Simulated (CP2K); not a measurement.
# C2H2F2O (SMILES FC1OC1F): GFN2-xTB

Aim: the energy difference between two shapes of C2H2F2O at GFN2-xTB, from 2 runs. 

The calculation is run with CP2K 2026.2.

5 further runs of the same task are left out: 3 that didn't finish, 2 set aside as unsound or not needed.

## (1) The system as given

C2H2F2O has 7 atoms, charge 0, and is taken as a singlet. As SMILES, `FC1OC1F`. The coordinates come from a PBE0-D4/def2-TZVP relaxation.

Bond lengths: F1–C2 1.341 Å, C2–O3 1.396 Å, C2–C4 1.451 Å, O3–C4 1.396 Å, C4–F5 1.341 Å, C2–H6 1.086 Å, C4–H7 1.086 Å. Some angles: F1–C2–O3 115.6°, F1–C2–C4 118.3°, O3–C2–C4 58.7°, C2–O3–C4 62.7°, C2–C4–O3 58.7°, C2–C4–F5 118.3°, O3–C4–F5 115.6°, F1–C2–H6 111.5°, O3–C2–H6 117.0°, C4–C2–H6 125.3°.

## (2) The energy at GFN2-xTB

molecule.inp

```
&FORCE_EVAL
  METHOD QS
  &DFT
    # Quickstep
    &QS
      METHOD XTB
      EPS_DEFAULT 1.0E-10
      &XTB
        GFN_TYPE TBLITE
        &TBLITE
          METHOD GFN2
        &END
        CHECK_ATOMIC_CHARGES F
      &END
    &END
    # cluster boundary conditions
    &POISSON
      PERIODIC NONE
      POISSON_SOLVER ANALYTIC
    &END
    # self-consistent field
    &SCF
      SCF_GUESS ATOMIC
      EPS_SCF 1.0E-07
      MAX_SCF 150
      ADDED_MOS 4
      &DIAGONALIZATION
        ALGORITHM STANDARD
      &END
      &MIXING
        METHOD DIRECT_P_MIXING
        ALPHA 0.4
      &END
    &END
    &PRINT
      &MOMENTS
        PERIODIC F
        REFERENCE COM
        MAX_MOMENT 1
      &END
      &MO ON
        ENERGIES T
        OCCUPATION_NUMBERS T
        NDIGITS 6
        &EACH
          QS_SCF 0
        &END
        ADD_LAST NUMERIC
      &END
      &HIRSHFELD OFF
      &END
    &END
  &END
  &SUBSYS
    # box in angstrom
    &CELL
      ABC 13.3 12.2 12.8
      PERIODIC NONE
    &END
    &COORD
      F     -1.664000     0.243600     0.558700
      C     -0.421700    -0.262000     0.552400
      O     -0.074300    -0.991300    -0.585800
      C      0.527200     0.256600    -0.415700
      F      0.116200     1.216500    -1.257500
      H     -0.164000    -0.696100     1.514300
      H      1.606300     0.271400    -0.291800
    &END
    &TOPOLOGY
      &CENTER_COORDINATES
      &END
    &END
  &END
&END

&GLOBAL
  PROJECT molecule
  RUN_TYPE ENERGY
  PRINT_LEVEL MEDIUM
&END
```

Command:

```
OMP_NUM_THREADS=1 cp2k.psmp -i molecule.inp > molecule.out 2>&1
```

The program printed:

```text
CP2K| version string:                                       CP2K version 2026.2
 CP2K| Input file name                                              molecule.inp

 GLOBAL| Basis set file name                                           BASIS_SET
 GLOBAL| Potential file name                                           POTENTIAL
 GLOBAL| Coordinate file name                                      __STD_INPUT__
 GLOBAL| Method name                                                        CP2K
 GLOBAL| Project name                                                   molecule
 GLOBAL| Run type                                                         ENERGY
 GLOBAL| FFT library                                                       FFTW3
 GLOBAL| Diagonalization library                                       ScaLAPACK
 GLOBAL| Global print level                                               MEDIUM
 GLOBAL| Total number of message passing processes                             1
 GLOBAL| Number of threads for this process                                    1
 GLOBAL| CPU model name                                                  UNKNOWN

 CELL| Volume [angstrom^3]:                                          2076.928000
 CELL| Vector a [angstrom]:      13.300     0.000     0.000   |a| =    13.300000
 CELL| Vector b [angstrom]:       0.000    12.200     0.000   |b| =    12.200000
 CELL| Vector c [angstrom]:       0.000     0.000    12.800   |c| =    12.800000
 CELL| Angle (b,c), alpha [degree]:                                    90.000000
 CELL| Angle (a,c), beta  [degree]:                                    90.000000
 CELL| Angle (a,b), gamma [degree]:                                    90.000000
 CELL| Numerically orthorhombic:                                             YES
 CELL| Periodicity                                                          NONE

 GENERATE|  Preliminary Number of Bonds generated:                             0
 GENERATE|  Achieved consistency in connectivity generation.

                  #####   #####        #     #   #     #       #
                 #     # #     #      #    ##### #     #   # #####  ####
                 #     # #           #       #   ###   #       #   #    #
                 #     #  #####     #        #   #  #  #   #   #   ######
                 #   # #       #   #         #   #   # #   #   #   #
                 #    #  #     #  #          #   #  #  # # #   #    #   #
                  #### #  #####  #           #   ###   ##  #   #     ###

                                   GFN2-xTB
                                 Version 0.0
                            Johann V. Pototschnig

 xTB| Parameter file                                             xTB1_parameters
 xTB| Basis expansion STO-NG                                                   6
 xTB| Basis expansion STO-NG for Hydrogen                                      4
 xTB| Repulsive pair potential accuracy                               0.1000E-09
 xTB| Repulsive enhancement factor                                      0.000000
 xTB| Halogen interaction potential                                            T
 xTB| Halogen interaction potential cutoff radius                         20.000
 xTB| Nonbonded interactions                                                   F
 xTB| vdW potential type:                                              DFTD3(BJ)
 xTB| D3 Dispersion: Parameter                                         dftd3.dat
 xTB| Huckel constants ks kp kd                        1.850     2.250     2.000
 xTB| Huckel constants ksp k2sh                                  2.080     2.850
 xTB| Mataga-Nishimoto exponent                                            2.000
 xTB| Repulsion potential exponent                                         1.500
 xTB| Coordination number scaling kcn(s) kcn(p) kc     0.006    -0.003    -0.005
 xTB| Electronegativity scaling                                           -0.007
 xTB| Halogen potential scaling kxr kx2                          1.300     0.440
 xTB| SCC mixer:                                                       AUTO
 xTB| tblite accuracy:                                                 1.000E+00
 xTB| tblite SCC mixer damping:                                            0.400
 xTB| tblite SCC mixer iterations:                                           250
 xTB| tblite SCC mixer memory:                                               250
 xTB| tblite SCC mixer solver:                                         GVD
 xTB| tblite SCC mixer omega0:                                         1.000E-02
 xTB| tblite SCC mixer min weight:                                     1.000E+00
 xTB| tblite SCC mixer max weight:                                     1.000E+05
 xTB| tblite SCC mixer weight factor:                                  1.000E-02

 ATOMIC KIND INFORMATION

  1. Atomic kind: F                                     Number of atoms:       2

     Orbital Basis Set                                                 F _STO-4G

       Number of orbital shell sets:                                           2
       Number of orbital shells:                                               2
       Number of primitive Cartesian functions:                                8
       Number of Cartesian basis functions:                                    4
       Number of spherical basis functions:                                    4
       Norm type:                                                              3

     AE Potential information for                                       Fluorine
       Gaussian exponent of the core charge distribution:               3.858025
       Electronic configuration (s p d ...):                       2   5   0   0

  2. Atomic kind: C                                     Number of atoms:       2

     Orbital Basis Set                                                 C _STO-4G

       Number of orbital shell sets:                                           2
       Number of orbital shells:                                               2
       Number of primitive Cartesian functions:                                8
       Number of Cartesian basis functions:                                    4
       Number of spherical basis functions:                                    4
       Norm type:                                                              3

     AE Potential information for                                         Carbon
       Gaussian exponent of the core charge distribution:               3.373250
       Electronic configuration (s p d ...):                       2   2   0   0

  3. Atomic kind: O                                     Number of atoms:       1

     Orbital Basis Set                                                 O _STO-4G

       Number of orbital shell sets:                                           2
       Number of orbital shells:                                               2
       Number of primitive Cartesian functions:                                8
       Number of Cartesian basis functions:                                    4
       Number of spherical basis functions:                                    4
       Norm type:                                                              3

     AE Potential information for                                         Oxygen
       Gaussian exponent of the core charge distribution:               3.753049
       Electronic configuration (s p d ...):                       2   4   0   0

  4. Atomic kind: H                                     Number of atoms:       2

     Orbital Basis Set                                                 H _STO-3G

       Number of orbital shell sets:                                           1
       Number of orbital shells:                                               1
       Number of primitive Cartesian functions:                                3
       Number of Cartesian basis functions:                                    1
       Number of spherical basis functions:                                    1
       Norm type:                                                              3

     AE Potential information for                                       Hydrogen
       Gaussian exponent of the core charge distribution:              12.500000
       Electronic configuration (s p d ...):                       1   0   0   0

 MOLECULE KIND INFORMATION

 All atoms are their own molecule, skipping detailed information

 TOTAL NUMBERS AND MAXIMUM NUMBERS

  Total number of            - Atomic kinds:                                   4
                             - Atoms:                                          7
                             - Shell sets:                                    12
                             - Shells:                                        12
                             - Primitive Cartesian functions:                 46
                             - Cartesian basis functions:                     22
                             - Spherical basis functions:                     22

  Maximum angular momentum of the orbital basis functions:                     1

 MODULE QUICKSTEP: ATOMIC COORDINATES IN ANGSTROM

   Atom Kind Element         X             Y             Z       Z(eff)     Mass
      1    1 F     9      5.014850      6.231000      6.830300   7.0000  18.9984
      2    2 C     6      6.257150      5.725400      6.824000   4.0000  12.0107
      3    3 O     8      6.604550      4.996100      5.685800   6.0000  15.9994
      4    2 C     6      7.206050      6.244000      5.855900   4.0000  12.0107
      5    1 F     9      6.795050      7.203900      5.014100   7.0000  18.9984
      6    4 H     1      6.514850      5.291300      7.785900   1.0000   1.0079
      7    4 H     1      8.285150      6.258800      5.979800   1.0000   1.0079

 SCF PARAMETERS         Density guess:                                    ATOMIC
                        --------------------------------------------------------
                        max_scf:                                             150
                        max_scf_history:                                       0
                        max_diis:                                              4
                        --------------------------------------------------------
                        eps_scf:                                        1.00E-07
                        eps_scf_history:                                0.00E+00
                        eps_diis:                                       1.00E-01
                        eps_eigval:                                     1.00E-05
                        --------------------------------------------------------
                        level_shift [a.u.]:                             0.000000
                        added MOs                                         7    0
                        --------------------------------------------------------
                        Mixing method:                           DIRECT_P_MIXING
                        --------------------------------------------------------
                        Smear method:                                FERMI_DIRAC
                        Electronic temperature [K]:                        300.0
                        Electronic temperature [a.u.]:                  9.50E-04
                        Accuracy threshold:                             1.00E-06
                        --------------------------------------------------------
                        No outer SCF

 PW_GRID| Information for grid number                                          1
 PW_GRID| Cutoff [a.u.]                                                      1.0
 PW_GRID| spherical cutoff:                                                   NO
 PW_GRID|   Bounds   1             -6       5                Points:          12
 PW_GRID|   Bounds   2             -6       5                Points:          12
 PW_GRID|   Bounds   3             -6       5                Points:          12
 PW_GRID| Volume element (a.u.^3)   8.111         Volume (a.u.^3)     14015.8050
 PW_GRID| Grid span                                                    FULLSPACE

 POISSON| Solver                                                        ANALYTIC
 POISSON| Periodicity                                                       NONE

 Extrapolation method: initial_guess

 Number of electrons:                                                         30
 Number of occupied orbitals:                                                 15
 Number of molecular orbitals:                                                22

 Number of orbital functions:                                                 22
 Number of independent orbital functions:                                     22

 SCF WAVEFUNCTION OPTIMIZATION

  Step     Update method      Time    Convergence         Total energy    Change
  ------------------------------------------------------------------------------
     1 TBLite/Diag 0.40E+00    0.0     0.64473802       -18.1323082392 -1.81E+01
     2 TBLite/Diag 0.40E+00    0.0     0.53042572       -18.7610238957 -6.29E-01
     3 TBLite/Diag 0.40E+00    0.0     0.07120401       -18.7917787397 -3.08E-02
     4 TBLite/Diag 0.40E+00    0.0     0.01332485       -18.7919581861 -1.79E-04
     5 TBLite/Diag 0.40E+00    0.0     0.00560375       -18.7920102787 -5.21E-05
     6 TBLite/Diag 0.40E+00    0.0     0.00083362       -18.7920168811 -6.60E-06
     7 TBLite/Diag 0.40E+00    0.0     0.00055191       -18.7920176595 -7.78E-07
     8 TBLite/Diag 0.40E+00    0.0     0.00004708       -18.7920176831 -2.36E-08
     9 TBLite/Diag 0.40E+00    0.0     0.00004541       -18.7920176896 -6.47E-09
    10 TBLite/Diag 0.40E+00    0.0     0.00000501       -18.7920176897 -3.62E-11
    11 TBLite/Diag 0.40E+00    0.0     0.00000060       -18.7920176897 -1.14E-12
    12 TBLite/Diag 0.40E+00    0.0     0.00000001       -18.7920176897  1.07E-14

  *** SCF run converged in    12 steps ***

  Core Hamiltonian energy:                                    -18.91689035831931
  Repulsive potential energy:                                   0.09423654480479
  Electrostatic energy:                                         0.03316252337426
  Self-consistent dispersion energy:                           -0.00252662965901
  Non-self consistent dispersion energy:                        0.00000023014585
  Correction for halogen bonding:                               0.00000000000000
  Electronic entropic energy:                                  -0.00000000000000
  Fermi energy:                                                -0.16716312429726

  Total energy:                                               -18.79201768965342
  Total energy (extrapolated to T->0):                        -18.79201768965342

 MULLIKEN POPULATION ANALYSIS

  # Atom   Element   Kind        Atomic population                    Net charge
       1     F          1                 7.191896                     -0.191896
       5     F          1                 7.191893                     -0.191893
       2     C          2                 3.737659                      0.262341
       4     C          2                 3.737646                      0.262354
       3     O          3                 6.289738                     -0.289738
       6     H          4                 0.925581                      0.074419
       7     H          4                 0.925587                      0.074413
 # Total charge                          30.000000                     -0.000000

 TB_DIPOLE| Dipole type                                             non-periodic
 TB_DIPOLE| Ref. Point [Bohr]      11.96305441      11.58339922      11.38469785
 TB_DIPOLE| Moment [a.u.]           0.85709067      -0.04910811       0.81382518
 TB_DIPOLE| Moment [Debye]          2.17850698      -0.12482035       2.06853709
 TB_DIPOLE| Derivative [a.u.]       0.00000000       0.00000000       0.00000000

 MO| EIGENVALUES AND OCCUPATION NUMBERS
 MO|
 MO|  Index      Eigenvalue [a.u.]        Eigenvalue [eV]             Occupation
 MO|      1              -0.865064             -23.539590               2.000000
 MO|      2              -0.862193             -23.461459               2.000000
 MO|      3              -0.791623             -21.541157               2.000000
 MO|      4              -0.694753             -18.905181               2.000000
 MO|      5              -0.673365             -18.323191               2.000000
 MO|      6              -0.641848             -17.465571               2.000000
 MO|      7              -0.615405             -16.746026               2.000000
 MO|      8              -0.606420             -16.501521               2.000000
 MO|      9              -0.587115             -15.976206               2.000000
 MO|     10              -0.581196             -15.815143               2.000000
 MO|     11              -0.538759             -14.660370               2.000000
 MO|     12              -0.524976             -14.285325               2.000000
 MO|     13              -0.515484             -14.027022               2.000000
 MO|     14              -0.502464             -13.672742               2.000000
 MO|     15              -0.478536             -13.021622               2.000000
 MO|     16              -0.134237              -3.652777               0.000000
 MO|     17               0.016113               0.438459               0.000000
 MO|     18               0.020901               0.568746               0.000000
 MO|     19               0.046212               1.257485               0.000000
 MO|     20               0.127110               3.458851               0.000000
 MO|     21               0.204836               5.573884               0.000000
 MO|     22               0.314464               8.557011               0.000000
 MO| Sum:                                                              30.000000
 MO| E(Fermi):           -0.167163 a.u.         -4.548740 eV
 MO| Band gap:            0.344299 a.u.          9.368845 eV

 ENERGY| Total FORCE_EVAL ( QS ) energy [hartree]            -18.792017689653424

 MEMORY| Estimated peak process memory [MiB]                                 139

 -------------------------------------------------------------------------------
 ----                             MULTIGRID INFO                            ----
 -------------------------------------------------------------------------------
 total grid count     :           756              cutoff [a.u.]            1.00

 -------------------------------------------------------------------------------
 -                                                                             -
 -                                T I M I N G                                  -
 -                                                                             -
 -------------------------------------------------------------------------------
 SUBROUTINE                       CALLS  ASD         SELF TIME        TOTAL TIME
                                MAXIMUM       AVERAGE  MAXIMUM  AVERAGE  MAXIMUM
 CP2K                                 1  1.0    0.003    0.003    0.037    0.037
 qs_energies                          1  2.0    0.000    0.000    0.028    0.028
 scf_env_do_scf                       1  3.0    0.000    0.000    0.025    0.025
 scf_env_do_scf_inner_loop           12  4.0    0.003    0.003    0.024    0.024
 qs_scf_new_mos                      12  5.0    0.000    0.000    0.016    0.016
 calculate_dm_sparse                 13  6.0    0.000    0.000    0.010    0.010
 cp_dbcsr_plus_fm_fm_t               13  7.0    0.000    0.000    0.010    0.010
 dbcsr_multiply_generic              13  8.0    0.000    0.000    0.008    0.008
 qs_init_subsys                       1  2.0    0.001    0.001    0.005    0.005
 make_m2s                            26  9.0    0.000    0.000    0.004    0.004
 qs_ks_update_qs_env                 12  5.0    0.000    0.000    0.004    0.004
 copy_dbcsr_to_fm                    25  6.4    0.000    0.000    0.004    0.004
 rebuild_ks_matrix                   12  6.0    0.000    0.000    0.003    0.003
 build_tblite_ks_matrix              12  7.0    0.003    0.003    0.003    0.003
 dbcsr_complete_redistribute         51  8.2    0.001    0.001    0.003    0.003
 -------------------------------------------------------------------------------

 -------------------------------------------------------------------------------
```

It took 0.4 s on 1 thread of Arm Neoverse N1, shared host; peak memory 0.14 GiB.

[end of part 1 of 2]
